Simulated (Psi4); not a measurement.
**UTPSSh/def2-TZVP run of CH3O2 (SMILES [O]CO)**

Aim: the vertical ionisation energy of CH3O2 at UTPSSh/def2-TZVP, from 2 runs. 

The results are computed with Psi4 1.11.

1 further run of the same task is left out (set aside as unsound or not needed).

**1. The molecule**

CH3O2 has 6 atoms, charge 0, and is taken as a doublet. As SMILES, `[O]CO`. Geometry: relaxed at GFN2-xTB. This is one conformer, not always the lowest.

Bond lengths: O1–C2 1.272 Å, C2–O3 1.402 Å, C2–H4 1.135 Å, C2–H5 1.135 Å, O3–H6 0.963 Å. Angles: O1–C2–O3 116.7°, O1–C2–H4 111.1°, O1–C2–H5 111.1°, O3–C2–H4 108.3°, O3–C2–H5 108.3°, C2–O3–H6 111.7°, H4–C2–H5 99.9°.

**2. The energy at UTPSSh/def2-TZVP**

calc.dat

```
memory 1.6 GB

molecule geom {
  0 2
  O     -0.193990    -1.510370     0.420690
  C      0.064160    -0.349870    -0.032000
  O     -0.574870     0.729090     0.596020
  H     -0.146480    -0.288940    -1.145900
  H      1.181630    -0.149820    -0.032830
  H     -0.330460     1.569910     0.194010
  symmetry c1
  no_reorient
  no_com
}

set {
  basis def2-TZVP
  reference uks
  puream true
  e_convergence 1e-09
  d_convergence 1e-08
  scf_type pk
  dft_radial_points 99
  dft_spherical_points 590
  maxiter 200
}

e, wfn = energy('tpssh', return_wfn=True)
oeprop(wfn, 'DIPOLE', 'QUADRUPOLE', 'MULLIKEN_CHARGES', title='TPSSH')
print_variables()
```

Command:

```console
$ psi4 calc.dat calc.out -n 1
```

calc.out (excerpt; [...] marks lines left out):

```text
[...]
  Running in c1 symmetry.
[...]
  Nuclear repulsion =   75.039384000907205
[...]
  Multiplicity = 2
[...]
  Nalpha       = 13
  Nbeta        = 12
[...]
    Number of basis functions: 111
[...]
   @UKS iter   1:  -190.13088775795512   -2.12048e-01   6.77164e-03 ADIIS/DIIS
[...]
   @UKS iter  14:  -190.35804571340819   -1.05160e-12   1.91821e-09 DIIS
[...]
   @S^2 Observed:                7.566156215E-01
[...]
    Orbital Energies [Eh]
    ---------------------
    Alpha Occupied:
       1A    -19.092767     2A    -19.071368     3A    -10.231172
       4A     -1.067736     5A     -0.997696     6A     -0.645897
       7A     -0.544312     8A     -0.505386     9A     -0.445853
      10A     -0.365328    11A     -0.337368    12A     -0.294987
      13A     -0.270460
    Alpha Virtual:
      14A      0.015075    15A      0.063126    16A      0.091780
      17A      0.120587    18A      0.153348    19A      0.248052
      20A      0.263991    21A      0.306288    22A      0.341244
      23A      0.375616    24A      0.392930    25A      0.420231
[...]
  @UKS Final Energy:  -190.35804571340819
   => Energetics <=
    Nuclear Repulsion Energy =             75.0393840009072051
    One-Electron Energy =                -408.8462127228190752
    Two-Electron Energy =                 164.8945037912754117
    DFT Exchange-Correlation Energy =     -21.4457207827717404
    Empirical Dispersion Energy =           0.0000000000000000
    VV10 Nonlocal Energy =                  0.0000000000000000
    Total Energy =                       -190.3580457134081882
[...]
 Multipole Moments:
 ------------------------------------------------------------------------------------
     Multipole            Electronic (a.u.)      Nuclear  (a.u.)        Total (a.u.)
 ------------------------------------------------------------------------------------
 L = 1.  Multiply by 2.5417464519 to convert [e a0] to [Debye]
 Dipole X            :         10.1653311           -9.5643386            0.6009925
 Dipole Y            :         14.5511268          -13.6406290            0.9104979
 Dipole Z            :        -13.9810999           13.1467491           -0.8343509
 Magnitude           :                                                    1.3734408
 L = 2.  Multiply by 1.3450342976 to convert [e a0^2] to [Debye ang]
 Quadrupole XX       :        -29.5794620           16.0571851          -13.5222769
 Quadrupole XY       :          6.3955809           -6.4181628           -0.0225819
[...]
  Mulliken Charges: (a.u.)
   Center  Symbol    Alpha    Beta     Spin     Total
       1     O     4.46993  3.74982  0.72011 -0.21975
       2     C     2.93042  3.02755 -0.09713  0.04203
       3     O     4.22263  4.18215  0.04048 -0.40477
       4     H     0.51547  0.34603  0.16943  0.13850
       5     H     0.51543  0.34603  0.16940  0.13854
       6     H     0.34613  0.34842 -0.00229  0.30546
   Total alpha = 13.00000, Total beta = 12.00000, Total charge = -0.00000
  Variable Map:
  ----------------------------------------------------------------------------
[...]
```

Run time: 69 s. Hardware: 1 thread of Intel Xeon Platinum 8488C (Sapphire Rapids), shared host; peak memory 0.63 GiB.

**3. The singlet cation: energy and gradient at TPSSh/def2-TZVP**

calc.py

```python
import psi4

psi4.set_memory(1600000000)
psi4.set_num_threads(1)
psi4.set_output_file('output.dat', False)

molecule = psi4.geometry("""
1 1
O     -0.193990    -1.510370     0.420690
C      0.064160    -0.349870    -0.032000
O     -0.574870     0.729090     0.596020
H     -0.146480    -0.288940    -1.145900
H      1.181630    -0.149820    -0.032830
H     -0.330460     1.569910     0.194010
symmetry c1
""")

options = {'reference': 'rks', 'puream': True, 'e_convergence': 1e-09, 'd_convergence': 1e-08, 'scf_type': 'pk', 'dft_radial_points': 99, 'dft_spherical_points': 590}
psi4.set_options(options)

e_tot = psi4.gradient("tpssh/def2-TZVP", molecule=molecule)
print('gradient / Eh bohr^-1')
print(e_tot.np.round(6))
for k, v in sorted(psi4.core.scalar_variables().items()):
    print(f'{k:45s} {v:18.10f}')
```

Command:

```console
$ python calc.py
```

output.dat (excerpt; [...] marks lines left out):

```text
[...]
  Running in c1 symmetry.
[...]
  Nuclear repulsion =   75.039384000907205
[...]
  Multiplicity = 1
[...]
  Nalpha       = 12
  Nbeta        = 12
[...]
    Number of basis functions: 111
[...]
   @RKS iter   1:  -189.85899017523772    5.98498e-02   4.66578e-03 ADIIS/DIIS
[...]
   @RKS iter  14:  -189.95525500511948   -7.67386e-13   3.89091e-09 DIIS
[...]
    Orbital Energies [Eh]
    ---------------------
    Doubly Occupied:
       1A    -19.423364     2A    -19.407742     3A    -10.550237
       4A     -1.373397     5A     -1.302202     6A     -0.952818
       7A     -0.849540     8A     -0.799262     9A     -0.742142
      10A     -0.666204    11A     -0.610991    12A     -0.591386
[...]
  @RKS Final Energy:  -189.95525500511948
   => Energetics <=
    Nuclear Repulsion Energy =             75.0393840009072051
    One-Electron Energy =                -401.0255298722187831
    Two-Electron Energy =                 157.0924111895543263
    DFT Exchange-Correlation Energy =     -21.0615203233622310
    Empirical Dispersion Energy =           0.0000000000000000
    VV10 Nonlocal Energy =                  0.0000000000000000
    Total Energy =                       -189.9552550051194828
[...]
 Multipole Moments:
 ------------------------------------------------------------------------------------
     Multipole            Electronic (a.u.)      Nuclear  (a.u.)        Total (a.u.)
 ------------------------------------------------------------------------------------
 L = 1.  Multiply by 2.5417464519 to convert [e a0] to [Debye]
 Dipole X            :         -0.3344052            1.3062753            0.9718701
 Dipole Y            :         -0.8397532            1.9903650            1.1506118
 Dipole Z            :          0.5047091           -1.8117919           -1.3070828
 Magnitude           :                                                    1.9942178
[...]
  -Total Gradient:
     Atom            X                  Y                   Z
    ------   -----------------  -----------------  -----------------
       1       -0.015443693068    -0.017650579247     0.020560730000
       2        0.047179629013    -0.001747503360    -0.055920244880
       3       -0.012716843145     0.028845575333     0.011561924666
       4       -0.007005569019     0.003494644702     0.009480063107
       5       -0.008569753002     0.003286840259     0.008197749933
       6       -0.003437334531    -0.016231086436     0.006112319143
[...]
```

On the terminal:

```text
gradient / Eh bohr^-1
[[-0.015444 -0.017651  0.020561]
 [ 0.04718  -0.001748 -0.05592 ]
 [-0.012717  0.028846  0.011562]
 [-0.007006  0.003495  0.00948 ]
 [-0.00857   0.003287  0.008198]
 [-0.003437 -0.016231  0.006112]]
CURRENT ENERGY                                   -189.9552550051
CURRENT REFERENCE ENERGY                         -189.9552550051
DD SOLVATION ENERGY                                 0.0000000000
DFT FUNCTIONAL TOTAL ENERGY                      -189.9552550051
DFT TOTAL ENERGY                                 -189.9552550051
DFT VV10 ENERGY                                     0.0000000000
DFT XC ENERGY                                     -21.0615203234
GRID ELECTRONS ALPHA                               12.0000001816
GRID ELECTRONS BETA                                12.0000001816
GRID ELECTRONS TOTAL                               24.0000003631
NUCLEAR REPULSION ENERGY                           75.0393840009
ONE-ELECTRON ENERGY                              -401.0255298722
PCM POLARIZATION ENERGY                             0.0000000000
PE ENERGY                                           0.0000000000
SCF ITERATION ENERGY                             -189.9552550051
SCF ITERATIONS                                     14.0000000000
SCF TOTAL ENERGY                                 -189.9552550051
TWO-ELECTRON ENERGY                               157.0924111896
XC GRID RADIAL POINTS                              99.0000000000
XC GRID SPHERICAL POINTS                          590.0000000000
XC GRID TOTAL POINTS                           335743.0000000000
```

It took 55 s on 1 thread of Intel Xeon Platinum 8488C (Sapphire Rapids), shared host; peak memory 0.63 GiB.

**4. What came out**

Level: UTPSSh/def2-TZVP.

```
                                          quantity          value
                       doublet CH3O2: total energy  -190.35805 Eh
                      doublet CH3O2: dipole moment         3.49 D
 doublet CH3O2: HOMO energy (highest over α and β)       -7.36 eV
  doublet CH3O2: LUMO energy (lowest over α and β)       -4.53 eV
                               doublet CH3O2: ⟨S²⟩          0.757
                      singlet cation: total energy  -189.95526 Eh
                       singlet cation: HOMO energy      -16.09 eV
                       singlet cation: LUMO energy      -14.20 eV
                     singlet cation: HOMO–LUMO gap        1.90 eV
          singlet cation: largest force on an atom     3.763 eV/Å
vertical ionisation energy (to the singlet cation)      10.960 eV
```

**Reading.** Removing an electron at fixed nuclei costs 10.96 eV (1058 kJ/mol). Only the singlet of the ionised species was computed; a triplet could lie lower. Mulliken charges (doublet CH3O2) run from -0.40 on O3 to +0.31 on H6.
